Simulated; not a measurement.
# BHLYP/x2c-SVPall (sfX2C, xc a 0.7) run of H2O2 (SMILES OO)

Aim: the energy difference between two shapes of H2O2 at BHLYP/x2c-SVPall (sfX2C, xc a 0.7), from 2 runs. 

Program for the calculation: unnamed code.

10 further runs of the same task are left out: 5 for a known fault of the program, 2 that didn't finish, 3 set aside as unsound or not needed.

## Step 1: The system as given

H2O2 has 4 atoms, charge 0, and is taken as a singlet. SMILES: `OO`. The coordinates come from a PBE0-D4/def2-TZVP relaxation.

Bond lengths: O1–O2 1.426 Å, O1–H3 0.965 Å, O2–H4 0.965 Å. Angles: O1–O2–H4 101.1°, O2–O1–H3 101.1°.

## Step 2: Energy and forces at BHLYP/x2c-SVPall (sfX2C, xc a 0.7)

Contents of in.yaml:

```yaml
crystal:
  periodic: [false, false, false]
  atoms:
    - {symbol: O, position_ang: [-0.486800, -0.581100, 0.030600]}
    - {symbol: O, position_ang: [0.048300, 0.728400, 0.206900]}
    - {symbol: H, position_ang: [0.186400, -1.117000, 0.467400]}
    - {symbol: H, position_ang: [0.252100, 0.969800, -0.704900]}
basis:
  gaussian:
    orbitals: x2c-SVPall.json
    symmetry_tolerance_ang: 0.01
scf:
  lower_state_search: full
hamiltonian:
  xc: {name: BHLYP, parameters: {a: 0.7}}
output:
  forces: true
```

The basis set x2c-SVPall is read from a file made from the Basis Set Exchange's data (not shown).

Started as:

```
$ dft run in.yaml --threads 1 --pin off --max-ram 2610MiB --events-out events.jsonl --progress --plain --runs-dir runs
```

Output:

```text
Warning: RAYON_NUM_THREADS=1 ignored (pool sized by the plan → 1); use --threads N
Functional definition: BHLYP
  name "BHLYP"
  parameter a = 0.5
  exchange = (1 - a)*b88_x + a*exact_x
  correlation = lyp_c
  with a = 0.7 from the input
365 factors; integrals over basis functions are off by at most 8.5e-4 eV
mean field evaluation 1: about -4119.3452 eV, gradient 2.4e1 eV
mean field evaluation 2: about -4119.3453 eV, gradient 2.4e1 eV
mean field evaluation 4: about -4120.3976 eV, gradient 1.7e0 eV
mean field evaluation 8: about -4120.4032 eV, gradient 3.9e-2 eV
mean field evaluation 16: about -4120.4032 eV, gradient 3.6e-5 eV
mean field -4120.40317502 eV, -151.4220237723 hartree, gradient 2.7e-5 eV, S^2 0.000000; 0 other end points of the search recorded, 0 dependent functions left out
the calculation of the forces begins
reference -4120.40322272 eV, -151.4220255255 hartree; 9, 9 occupied and 29, 29 virtual orbitals, 365 factors
Total energy: -4120.40322272 eV, -151.4220255255 hartree
Relativity: scalar
Atom 0 at    -0.486800    -0.581100     0.030600 Å, force     1.100675     0.773154     0.536215 eV/Å
Atom 1 at     0.048300     0.728400     0.206900 Å, force    -0.317355    -1.036141    -0.960456 eV/Å
Atom 2 at     0.186400    -1.117000     0.467400 Å, force    -0.595509     0.420069    -0.343154 eV/Å
Atom 3 at     0.252100     0.969800    -0.704900 Å, force    -0.187811    -0.157082     0.767395 eV/Å
Dipole moment:     0.348645    -0.117052    -0.188824 e Å
```

Run time: 0.56 s. Hardware: 1 thread of Arm Neoverse V2, shared host.

## Step 3: The distorted shape, same level

Contents of in.yaml:

```yaml
crystal:
  periodic: [false, false, false]
  atoms:
    - {symbol: O, position_ang: [-0.599332, -0.571497, 0.071379]}
    - {symbol: O, position_ang: [0.073574, 0.714401, 0.241609]}
    - {symbol: H, position_ang: [0.143619, -1.169777, 0.464959]}
    - {symbol: H, position_ang: [0.250462, 1.076780, -0.733943]}
basis:
  gaussian:
    orbitals: x2c-SVPall.json
    symmetry_tolerance_ang: 0.01
scf:
  lower_state_search: full
hamiltonian:
  xc: {name: BHLYP, parameters: {a: 0.7}}
output:
  forces: true
```

The basis set x2c-SVPall is read from a file made from the Basis Set Exchange's data (not shown).

Started as:

```
$ dft run in.yaml --threads 1 --pin off --max-ram 2610MiB --events-out events.jsonl --progress --plain --runs-dir runs
```

Output:

```text
Warning: RAYON_NUM_THREADS=1 ignored (pool sized by the plan → 1); use --threads N
Functional definition: BHLYP
  name "BHLYP"
  parameter a = 0.5
  exchange = (1 - a)*b88_x + a*exact_x
  correlation = lyp_c
  with a = 0.7 from the input
367 factors; integrals over basis functions are off by at most 1.1e-3 eV
mean field evaluation 1: about -4118.7859 eV, gradient 2.4e1 eV
mean field evaluation 2: about -4118.7860 eV, gradient 2.4e1 eV
mean field evaluation 4: about -4119.9009 eV, gradient 1.7e0 eV
mean field evaluation 8: about -4119.9074 eV, gradient 1.4e-2 eV
mean field -4119.90740996 eV, -151.4038047424 hartree, gradient 5.6e-5 eV, S^2 0.000000; 0 other end points of the search recorded, 0 dependent functions left out
the calculation of the forces begins
reference -4119.90745865 eV, -151.4038065319 hartree; 9, 9 occupied and 29, 29 virtual orbitals, 367 factors
Total energy: -4119.90745865 eV, -151.4038065319 hartree
Relativity: scalar
Atom 0 at    -0.599332    -0.571497     0.071379 Å, force     3.952100     0.136385     1.377935 eV/Å
Atom 1 at     0.073574     0.714401     0.241609 Å, force    -0.286763    -0.174567    -3.715874 eV/Å
Atom 2 at     0.143619    -1.169777     0.464959 Å, force    -2.725137     1.900284    -1.398778 eV/Å
Atom 3 at     0.250462     1.076780    -0.733943 Å, force    -0.940201    -1.862102     3.736717 eV/Å
Dipole moment:     0.344811    -0.108501    -0.229417 e Å
```

It took 0.54 s on 1 thread of Arm Neoverse V2, shared host.

## Step 4: What came out

At BHLYP/x2c-SVPall (sfX2C, xc a 0.7):

```
                                 quantity          value
                first shape: total energy  -151.42203 Eh
               first shape: dipole moment         1.99 D
    first shape: largest force on an atom     1.448 eV/Å
            distorted shape: total energy  -151.40381 Eh
           distorted shape: dipole moment         2.06 D
distorted shape: largest force on an atom     4.280 eV/Å
   energy change with the atoms displaced       0.496 eV
```

In words: With the atoms displaced the energy rises by 0.50 eV (47.8 kJ/mol). The first shape isn't relaxed at this level, so the change isn't measured from a minimum. The largest force (first shape) is 1.45 eV/Å: the shape isn't a stationary point for this species at this level. Mulliken charges (distorted shape) run from -0.27 on O2 to +0.25 on H4; they depend strongly on the basis.
